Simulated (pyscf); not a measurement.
Single points on ωB97X-D3(BJ)/def2-SVP structures (PySCF, gas phase).

Task: Estimate the classical barrier height and the reaction energy of •HN–SiH₂–NH₂ + hydrogen (H₂) → HN=SiH₂ + ammonia (NH₃) + H atom (H•) at ωB97M-D3(BJ)/def2-TZVP. The step runs on the doublet surface, breaks N–Si, H–H and forms H–N; take the separated reactants as zero.

Result: ΔE‡ = 2.04 eV, ΔE = +2.57 eV. Zero-point energy shifts the barrier by +0.05 eV. The saddle has an imaginary mode of 2351i cm⁻¹: H₂ hands one H to the NH₂ nitrogen and frees the other, while NH₃ stays bound to silicon. On the product side the descent ends in an adduct with a N–Si contact, 0.99 eV under the separated species and 0.40 eV under the saddle at ωB97X-D3(BJ)/def2-TZVP. At ωB97M-D3(BJ) the saddle lies under the separated products, which points to a path from their complex (located at ωB97X-D3(BJ) alone), and parting the products costs more than the saddle. What is counted as broken (N–Si) persists as a longer contact in the product adduct; parting that adduct is a step of its own. At ωB97X-D3(BJ)/def2-TZVP the barrier from the zero used here is 2.13 eV. The same reactants have a lower exit, to H₂N–SiH₂–NH₂ + H• (barrier +0.36 eV at ωB97M-D3(BJ)/def2-TZVP, against +2.04 eV here). •HN–SiH₂–NH₂ lies 0.80 eV over its isomer H₂N–SiH•–NH₂ (electronic energy, ωB97M-D3(BJ)/def2-TZVP). HN=SiH₂ lies 0.79 eV over its isomer H₂N–SiH: [singlet] (electronic energy, ωB97M-D3(BJ)/def2-TZVP). This is the saddle that the search found; another between the same sides may lie lower.
